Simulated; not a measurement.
A run for the program: U-r2SCAN/cc-pVTZ on C3H6 (SMILES C=CC), a point of a bond scan (R = 1.914 Å).

Input:
```yaml
crystal:
  periodic: [false, false, false]
  atoms:
    - {symbol: C, position_ang: [1.24573912, 0.07050533, -0.34899722]}
    - {symbol: C, position_ang: [0.18042594, -0.14572451, 0.41167874]}
    - {symbol: C, position_ang: [-1.23906638, 0.05241166, -0.01610305]}
    - {symbol: H, position_ang: [1.15026196, 0.41909480, -1.37155514]}
    - {symbol: H, position_ang: [2.25010918, -0.09216646, 0.02031564]}
    - {symbol: H, position_ang: [0.32690939, -0.49504454, 1.43066972]}
    - {symbol: H, position_ang: [-2.12138750, 1.32897550, 1.10491841]}
    - {symbol: H, position_ang: [-1.30037968, 0.40264128, -1.04736228]}
    - {symbol: H, position_ang: [-1.80624305, -0.87955666, 0.06398058]}
basis:
  gaussian:
    orbitals: cc-pVTZ
hamiltonian:
  xc: {name: r2SCAN}
magnetization: {spin_polarized: true, initial_magnetization: 0}
```

It printed:

```
WARN dft: RAYON_NUM_THREADS=2 ignored (pool sized by the plan → 2); use --threads N
Functional definition: r2SCAN
integrals: 0.06 GiB planned
852 factors; their error is unknown
mean field: 0.76 GiB planned
mean field evaluation 1: about -3191.9647 eV, gradient 4.7e1 eV
mean field evaluation 2: about -3175.1819 eV, gradient 6.7e1 eV
mean field evaluation 4: about -3204.1463 eV, gradient 4.6e0 eV
mean field evaluation 8: about -3204.3352 eV, gradient 1.7e-1 eV
mean field evaluation 16: about -3204.3172 eV, gradient 3.4e-4 eV
mean field -3204.31715105 eV, -117.7564833370 hartree, gradient 9.2e-6 eV, S^2 0.000000; 1 other end points of the search recorded, 0 dependent functions left out
reference -3204.31716338 eV, -117.7564837902 hartree; 12, 12 occupied and 162, 162 virtual orbitals, 852 factors
Total energy: -3204.31716338 eV, -117.7564837902 hartree
```

Self-consistency was reached.

Cost: very roughly 9 core-seconds.
